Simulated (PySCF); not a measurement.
# CH2BrF3Se, a complex of two parts: interaction energy and NMR shifts, part 4 of 4

PySCF 2.14.0. Atoms count from 0, parts from 1. The steps go on from the part before.

## Step 20: Counterpoise and decomposition: 5.95 Å

The job: settings as JSON, then the geometry in Å.

```
{"job": {"kind": "inter", "xc": "PBE0", "basis": "def2-SVPD", "disp": "d3bj"}, "charge": 0, "multiplicity": 1, "parts": [{"atoms": "0-4", "charge": 0, "multiplicity": 1}, {"atoms": "5-7", "charge": 0, "multiplicity": 1}]}
F     -0.473333    -0.244558     1.459452
C     -0.087060    -0.068062     0.207008
F     -0.571188    -1.044828    -0.530501
F     -0.577001     1.077478    -0.226467
Br     1.846723    -0.038820     0.107111
Se     0.588346    -6.063671     2.094478
H      1.018464    -7.364420     2.519559
H      0.757385    -5.524381     3.416164
```

With the program's defaults for keys left out, this is: PBE0-D3(BJ)/def2-SVPD interaction energy, counterpoise and uncorrected, gas phase.

Output:

```text
part 1, own basis, geometry of the cluster: E = -2910.6224306783 (as before)

part 2, own basis, geometry of the cluster: E = -2402.1696659730 (as before)

part 1, own basis, relaxed alone: E = -2910.6224261913 (as before)

part 2, own basis, relaxed alone: E = -2402.1697571198 (as before)

cluster
final grid: 82912 points
cycle   1  E = -5312.7922345713  dE = -1.120e-04  |g| = 1.284e-03  |ddm| = 1.528e-01
cycle   2  E = -5312.7922345344  dE =  3.692e-08  |g| = 1.622e-03  |ddm| = 5.393e-03
cycle   3  E = -5312.7922350583  dE = -5.238e-07  |g| = 2.082e-04  |ddm| = 1.455e-03
cycle   4  E = -5312.7922350662  dE = -7.946e-09  |g| = 5.773e-05  |ddm| = 2.240e-04
cycle   5  E = -5312.7922350669  dE = -6.921e-10  |g| = 1.962e-05  |ddm| = 7.395e-05
converged SCF energy = -5312.7922350669

part 1 in the basis of the cluster
final grid: 82912 points
cycle   1  E = -2910.6224974619  dE = -6.671e-05  |g| = 3.784e-04  |ddm| = 9.494e-02
cycle   2  E = -2910.6224975589  dE = -9.704e-08  |g| = 9.491e-05  |ddm| = 2.869e-03
cycle   3  E = -2910.6224975583  dE =  6.130e-10  |g| = 1.103e-04  |ddm| = 2.242e-04
cycle   4  E = -2910.6224975607  dE = -2.378e-09  |g| = 1.028e-05  |ddm| = 1.100e-04
cycle   5  E = -2910.6224975607  dE =  9.095e-13  |g| = 1.531e-06  |ddm| = 8.658e-06
converged SCF energy = -2910.6224975607

part 2 in the basis of the cluster
final grid: 82912 points
cycle   1  E = -2402.1697110846  dE = -4.731e-05  |g| = 2.434e-04  |ddm| = 1.046e-01
cycle   2  E = -2402.1697111176  dE = -3.292e-08  |g| = 5.709e-05  |ddm| = 2.963e-03
cycle   3  E = -2402.1697111179  dE = -3.297e-10  |g| = 2.528e-05  |ddm| = 1.297e-04
converged SCF energy = -2402.1697111179

Interaction energy (kcal/mol)
  counterpoise       -0.130
  uncorrected        -0.202
  dispersion part    -0.114
  deformation         0.054
  binding            -0.076

Decomposition of the uncorrected value (kcal/mol)
  electrostatic      -0.003
  Pauli              -0.015
  orbital            -0.071
  dispersion         -0.114

Charge of each part in the cluster: -0.000 0.000
```

Wall time 11 s (1 thread of AMD EPYC 9R45, shared host); peak memory 0.6 GiB.

Counterpoise interaction energy: -0.13 kcal/mol.

## Step 21: NMR shieldings: PBE0/pcSseg-1, 5.95 Å

The job: settings as JSON, then the geometry in Å.

```
{"job": {"kind": "nmr", "xc": "PBE0", "basis": "pcSseg-1", "pop": false}, "charge": 0, "multiplicity": 1, "parts": [{"atoms": "0-4", "charge": 0, "multiplicity": 1}, {"atoms": "5-7", "charge": 0, "multiplicity": 1}]}
F     -0.473333    -0.244558     1.459452
C     -0.087060    -0.068062     0.207008
F     -0.571188    -1.044828    -0.530501
F     -0.577001     1.077478    -0.226467
Br     1.846723    -0.038820     0.107111
Se     0.588346    -6.063671     2.094478
H      1.018464    -7.364420     2.519559
H      0.757385    -5.524381     3.416164
```

With the program's defaults for keys left out, this is: GIAO PBE0/pcSseg-1 NMR shielding, non-relativistic, gas phase.

Output:

```text
coarse grid: 40688 points
cycle   1  E = -5312.8971381970  dE = -1.371e+00  |g| = 1.302e+00  |ddm| = 2.548e+00
cycle   2  E = -5312.7058323694  dE =  1.913e-01  |g| = 1.544e+00  |ddm| = 1.175e+00
cycle   3  E = -5313.0594640224  dE = -3.536e-01  |g| = 2.761e-01  |ddm| = 8.286e-01
cycle   4  E = -5313.0706476672  dE = -1.118e-02  |g| = 5.893e-02  |ddm| = 1.624e-01
cycle   5  E = -5313.0709731119  dE = -3.254e-04  |g| = 1.117e-02  |ddm| = 4.341e-02
cycle   6  E = -5313.0709900622  dE = -1.695e-05  |g| = 3.229e-03  |ddm| = 1.224e-02
cycle   7  E = -5313.0709921966  dE = -2.134e-06  |g| = 5.201e-04  |ddm| = 2.874e-03
final grid: 82912 points
cycle   8  E = -5313.0710293468  dE = -5.497e-09  |g| = 5.735e-04  |ddm| = 1.062e-03
cycle   9  E = -5313.0710293148  dE =  3.207e-08  |g| = 6.851e-04  |ddm| = 1.051e-03
cycle  10  E = -5313.0710294139  dE = -9.911e-08  |g| = 9.544e-05  |ddm| = 5.855e-04
cycle  11  E = -5313.0710294150  dE = -1.151e-09  |g| = 1.139e-05  |ddm| = 6.368e-05
cycle  12  E = -5313.0710294150  dE = -1.455e-11  |g| = 3.650e-06  |ddm| = 8.245e-06
converged SCF energy = -5313.0710294150

GIAO shielding tensors (ppm)
atom      isotropic    diamagn.    paramagn.     s11        s22        s33       span
  0 F      196.152     471.332    -275.180    139.730    141.174    307.552    167.823
  1 C       43.561     235.009    -191.448     36.312     36.788     57.584     21.273
  2 F      198.398     471.826    -273.428    143.633    146.691    304.872    161.239
  3 F      196.921     472.026    -275.105    141.531    142.981    306.250    164.719
  4 Br    1713.071    3121.440   -1408.369   1074.102   1077.486   2987.623   1913.521
  5 Se    2171.380    2998.166    -826.786   1875.265   2035.400   2603.475    728.210
  6 H       30.933      27.266       3.668     21.643     24.705     46.452     24.808
  7 H       30.869      29.170       1.699     21.500     25.410     45.697     24.197
```

Run time: 12 s. Hardware: 1 thread of AMD EPYC 9R45, shared host; peak memory 0.84 GiB.

In short: δ C1 143.4, F0 -25.2, F3 -26.0, F2 -27.5, H7 0.85, H6 0.78 ppm.

## Step 22: Counterpoise and decomposition: 8.93 Å

The job: settings as JSON, then the geometry in Å.

```
{"job": {"kind": "inter", "xc": "PBE0", "basis": "def2-SVPD", "disp": "d3bj"}, "charge": 0, "multiplicity": 1, "parts": [{"atoms": "0-4", "charge": 0, "multiplicity": 1}, {"atoms": "5-7", "charge": 0, "multiplicity": 1}]}
F     -0.473333    -0.244558     1.459452
C     -0.087060    -0.068062     0.207008
F     -0.571188    -1.044828    -0.530501
F     -0.577001     1.077478    -0.226467
Br     1.846723    -0.038820     0.107111
Se     1.119185    -8.973227     2.411991
H      1.549303   -10.273976     2.837072
H      1.288224    -8.433938     3.733677
```

Level: PBE0-D3(BJ)/def2-SVPD interaction energy, counterpoise and uncorrected, gas phase.

Output:

```text
part 1, own basis, geometry of the cluster: E = -2910.6224306783 (as before)

part 2, own basis, geometry of the cluster: E = -2402.1696659730 (as before)

part 1, own basis, relaxed alone: E = -2910.6224261913 (as before)

part 2, own basis, relaxed alone: E = -2402.1697571198 (as before)

cluster
final grid: 82912 points
cycle   1  E = -5312.7920998556  dE = -1.537e-06  |g| = 3.520e-04  |ddm| = 9.780e-03
cycle   2  E = -5312.7920998479  dE =  7.760e-09  |g| = 4.549e-04  |ddm| = 8.673e-04
cycle   3  E = -5312.7920998880  dE = -4.010e-08  |g| = 6.027e-05  |ddm| = 3.719e-04
cycle   4  E = -5312.7920998887  dE = -7.640e-10  |g| = 7.242e-06  |ddm| = 5.688e-05
converged SCF energy = -5312.7920998887

part 1 in the basis of the cluster
final grid: 82912 points
cycle   1  E = -2910.6224317220  dE = -1.041e-06  |g| = 3.072e-05  |ddm| = 5.228e-03
cycle   2  E = -2910.6224317230  dE = -1.003e-09  |g| = 2.679e-06  |ddm| = 1.633e-04
cycle   3  E = -2910.6224317230  dE = -1.455e-11  |g| = 3.060e-06  |ddm| = 8.699e-06
converged SCF energy = -2910.6224317230

part 2 in the basis of the cluster
final grid: 82912 points
cycle   1  E = -2402.1696659715  dE = -4.432e-07  |g| = 1.684e-05  |ddm| = 7.797e-03
cycle   2  E = -2402.1696659717  dE = -2.897e-10  |g| = 1.604e-06  |ddm| = 2.115e-04
converged SCF energy = -2402.1696659717

Interaction energy (kcal/mol)
  counterpoise       -0.012
  uncorrected        -0.013
  dispersion part    -0.011
  deformation         0.054
  binding             0.042

Decomposition of the uncorrected value (kcal/mol)
  electrostatic      -0.001
  Pauli              -0.000
  orbital            -0.001
  dispersion         -0.011

Charge of each part in the cluster: 0.000 -0.000
```

Wall time 8.3 s (1 thread of AMD EPYC 9R45, shared host); peak memory 0.61 GiB.

In short: -0.01 kcal/mol with counterpoise, basis-set superposition error 0.00.

## Step 23: Nuclear shieldings: PBE0/pcSseg-1, 8.93 Å

The job: settings as JSON, then the geometry in Å.

```
{"job": {"kind": "nmr", "xc": "PBE0", "basis": "pcSseg-1", "pop": false}, "charge": 0, "multiplicity": 1, "parts": [{"atoms": "0-4", "charge": 0, "multiplicity": 1}, {"atoms": "5-7", "charge": 0, "multiplicity": 1}]}
F     -0.473333    -0.244558     1.459452
C     -0.087060    -0.068062     0.207008
F     -0.571188    -1.044828    -0.530501
F     -0.577001     1.077478    -0.226467
Br     1.846723    -0.038820     0.107111
Se     1.119185    -8.973227     2.411991
H      1.549303   -10.273976     2.837072
H      1.288224    -8.433938     3.733677
```

With the program's defaults for keys left out, this is: GIAO PBE0/pcSseg-1 NMR shielding, non-relativistic, gas phase.

Output:

```text
coarse grid: 40688 points
cycle   1  E = -5312.8971309643  dE = -1.371e+00  |g| = 1.302e+00  |ddm| = 2.547e+00
cycle   2  E = -5312.7054393916  dE =  1.917e-01  |g| = 1.544e+00  |ddm| = 1.175e+00
cycle   3  E = -5313.0594710055  dE = -3.540e-01  |g| = 2.760e-01  |ddm| = 8.293e-01
cycle   4  E = -5313.0706478304  dE = -1.118e-02  |g| = 5.899e-02  |ddm| = 1.621e-01
cycle   5  E = -5313.0709712755  dE = -3.234e-04  |g| = 1.113e-02  |ddm| = 4.324e-02
cycle   6  E = -5313.0709880313  dE = -1.676e-05  |g| = 3.231e-03  |ddm| = 1.222e-02
cycle   7  E = -5313.0709901723  dE = -2.141e-06  |g| = 5.305e-04  |ddm| = 2.879e-03
final grid: 82912 points
cycle   8  E = -5313.0710276148  dE = -4.068e-09  |g| = 5.914e-04  |ddm| = 1.072e-03
cycle   9  E = -5313.0710275797  dE =  3.517e-08  |g| = 7.162e-04  |ddm| = 1.065e-03
cycle  10  E = -5313.0710276849  dE = -1.053e-07  |g| = 9.731e-05  |ddm| = 5.907e-04
cycle  11  E = -5313.0710276861  dE = -1.157e-09  |g| = 1.153e-05  |ddm| = 6.333e-05
cycle  12  E = -5313.0710276861  dE = -2.365e-11  |g| = 3.653e-06  |ddm| = 8.459e-06
converged SCF energy = -5313.0710276861

GIAO shielding tensors (ppm)
atom      isotropic    diamagn.    paramagn.     s11        s22        s33       span
  0 F      195.894     471.062    -275.169    139.624    140.505    307.551    167.926
  1 C       43.556     234.841    -191.285     36.474     36.483     57.710     21.237
  2 F      198.545     471.690    -273.145    143.962    146.467    305.206    161.245
  3 F      196.844     471.932    -275.088    141.499    142.915    306.117    164.618
  4 Br    1713.598    3121.312   -1407.714   1075.057   1077.914   2987.824   1912.767
  5 Se    2171.332    2998.024    -826.692   1875.152   2035.474   2603.369    728.217
  6 H       30.938      26.292       4.646     21.739     24.816     46.258     24.520
  7 H       30.880      29.321       1.559     21.669     25.069     45.902     24.233
```

It took 11 s on 1 thread of AMD EPYC 9R45, shared host; peak memory 0.85 GiB.

In short: δ C1 143.4, F0 -24.9, F3 -25.9, F2 -27.6, H7 0.84, H6 0.78 ppm.

## Step 24: Energy against distance

Energies in kcal/mol, with wall time:

```
distance  counterpoise  BSSE  electrostatic  Pauli  orbital  dispersion   time
  2.38 Å         15.70  1.21         -20.05  43.54    -7.15       -1.86   21 s
  2.53 Å          8.83  1.08         -12.63  26.91    -4.75       -1.77   15 s
  2.68 Å          4.61  0.98          -7.94  16.51    -3.27       -1.68   16 s
  2.83 Å          2.07  0.90          -4.97  10.04    -2.31       -1.58   16 s
  2.98 Å          0.57  0.82          -3.11   6.03    -1.69       -1.48   15 s
  3.12 Å         -0.28  0.74          -1.95   3.57    -1.27       -1.38   14 s
  3.27 Å         -0.74  0.67          -1.22   2.06    -0.98       -1.26   15 s
  3.72 Å         -1.02  0.50          -0.31   0.30    -0.58       -0.93   14 s
  4.46 Å         -0.60  0.34          -0.04  -0.07    -0.36       -0.48   13 s
  5.95 Å         -0.13  0.07           0.00  -0.02    -0.07       -0.11   11 s
  8.93 Å         -0.01  0.00           0.00   0.00     0.00       -0.01  8.3 s
```

## Step 25: Summary of results

What follows sums up all 4 parts.

```
                                 quantity                     value
   13C shifts against TMS (PBE0/pcSseg-1)                 143.4 ppm
    1H shifts against TMS (PBE0/pcSseg-1)            0.86, 0.81 ppm
 19F shifts against CFCl3 (PBE0/pcSseg-1)   -25.7, -26.1, -26.9 ppm
  79Br shifts against HBr (PBE0/pcSseg-1)                   918 ppm
77Se shifts against Me2Se (PBE0/pcSseg-1)                  -410 ppm
                 lowest point of the scan  -1.02 kcal/mol at 3.72 Å
```

**Reading.** Spectra in the summary belong to the point at 3.72 Å. C1 stands next to heavy halogen, whose spin-orbit shielding this run leaves out, so the computed shift lies too far downfield, most of all for carbon beside Br or I. At PBE0/pcSseg-1: The widest tensor belongs to Br4: span 1925 ppm, with a paramagnetic part of -1417 ppm. At the lowest point the superposition error is 50 % of the corrected value, so the basis is small for the task and these values are rough. Along the rigid scan the energy is lowest at F0···Se5 = 3.72 Å (-1.02 kcal/mol), and -0.01 remains at 8.93 Å. Spin-orbit coupling is left out, which matters for shieldings and couplings at and beside the heavy atoms.
